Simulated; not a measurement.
Two structures of C3H5NO, singlet, reached by relaxing down either side of one saddle point (PBE0-D4/def2-TZVP). Energies are electronic, without zero-point energy. Program: an electronic-structure code. Basis: def2-TZVPP and def2-QZVPP. Cores are frozen in the correlated methods. Extrapolation: Hartree–Fock as exp(−7.88 √X), correlation as X^−2.97. First:

H1  (-0.443, -0.039, 1.538)
N2  (0.485, -0.410, 1.354)
C3  (0.892, -0.395, 0.085)
H4  (1.886, -0.793, -0.098)
C5  (0.145, 0.080, -0.955)
C6  (-1.165, 0.610, -0.746)
O7  (-1.731, 0.690, 0.343)
H8  (1.069, -0.768, 2.085)
H9  (0.554, 0.054, -1.955)
H10  (-1.692, 0.970, -1.652)
(Å)

Second:

H1  (-0.921, 0.225, 1.137)
N2  (0.513, -0.421, 1.352)
C3  (0.960, -0.432, 0.144)
H4  (1.955, -0.823, -0.093)
C5  (0.169, 0.067, -0.937)
C6  (-1.073, 0.562, -0.693)
O7  (-1.616, 0.618, 0.495)
H8  (1.161, -0.800, 2.031)
H9  (0.554, 0.053, -1.946)
H10  (-1.702, 0.951, -1.490)
(Å)

Task: Which bonds change from the first to the second?

Result: C₃H₅NO (NC=CC=O) → C₃H₅NO (N=CC=CO); bonds formed: H1–O7; bonds broken: H1–N2.

Task: Give the saddle point's structure and its height above each. (To be estimated.)

Result: By the calculation: 0.380 eV above the first and 0.126 eV above the second (CCSD(T) at an estimated basis limit (MP2 extrapolated from triple and quadruple zeta, plus CCSD(T) − MP2 in triple zeta)).
```xyz
10
angstrom
H -0.7381 0.1423 1.1642
N 0.4568 -0.3923 1.3195
C 0.9440 -0.4211 0.1145
H 1.9421 -0.8200 -0.0755
C 0.1735 0.0690 -0.9613
C -1.0810 0.5640 -0.6795
O -1.5719 0.5972 0.5070
H 1.0424 -0.7530 2.0581
H 0.5515 0.0579 -1.9720
H -1.7192 0.9557 -1.4750
```

T1 diagnostic: at most 0.019.

For scale, one of the runs: CCSD(T)/def2-TZVPP, 225 basis functions, launched by `dft run in.yaml --threads 4 --pin off --events-out ev --progress --plain --max-ram 9574MiB`. Time: 51 s of wall clock on 4 CPU threads of an Intel Xeon Platinum 8375C; the host was shared. Peak host memory: 4 GiB.
